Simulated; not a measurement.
The input, for the program:

```yaml
crystal:
  periodic: [false, false, false]
  atoms:
    - {symbol: Be, position_ang: [0.000000, 0.000000, 0.000000]}
    - {symbol: Mg, position_ang: [0.000000, 0.000000, 6.009000]}
basis:
  gaussian: {orbitals: STO-3G}
total_charge: -1
magnetization: {spin_polarized: false, initial_magnetization: 1}
hamiltonian: {xc: {name: PBE}, pseudopotentials: {relativity: scalar}}
correlation: {method: ccsdt_q, electrons: all, diis_vectors: 1}
scf: {lower_state_search: light}
output: {forces: true}
```

```sh
$ dft run in.yaml --threads 1 --pin off --events-out ev --progress --plain --max-ram 2393MiB
```

Output:

```
190 factors; integrals over basis functions are off by at most 1.8e-7 eV
mean field evaluation 1: about -5715.2966 eV, gradient 3.3e1 eV
mean field evaluation 2: about -5715.2763 eV, gradient 3.3e1 eV
mean field evaluation 4: about -5747.9402 eV, gradient 2.2e1 eV
mean field evaluation 8: about -5747.9402 eV, gradient 2.2e1 eV
mean field evaluation 16: about -5762.4958 eV, gradient 2.9e-2 eV
mean field evaluation 32: about -5753.8780 eV, gradient 2.9e-1 eV
mean field evaluation 64: about -5757.7650 eV, gradient 2.8e-1 eV
mean field evaluation 96: about -5762.4959 eV, gradient 3.0e-3 eV
mean field evaluation 128: about -5722.9375 eV, gradient 1.1e1 eV
mean field evaluation 160: about -5733.4471 eV, gradient 3.1e1 eV
mean field -5762.49586696 eV, -211.7678171509 hartree, gradient 5.3e-11 eV, S^2 0.750000; 10 other end points of the search recorded, 0 dependent functions left out
mean field evaluation 192: about -5751.9090 eV, gradient 2.9e-2 eV
mean field evaluation 224: about -5751.9055 eV, gradient 3.7e-2 eV
mean field evaluation 256: about -5751.9049 eV, gradient 4.6e-2 eV
mean field evaluation 288: about -5751.8724 eV, gradient 3.9e-1 eV
reference -5751.80881187 eV, -211.3750751202 hartree; 9, 8 occupied and 5, 6 virtual orbitals, 190 factors
Error: the run needs more than the 2.33 GiB of memory given, because the steps of its equations don't fit beside its arrays
refused for memory
```

The run gave no result to rely on (out of memory).

Ran on 1 thread of Arm Neoverse V1, shared host: 52 s wall, 0.77 GiB peak host memory.
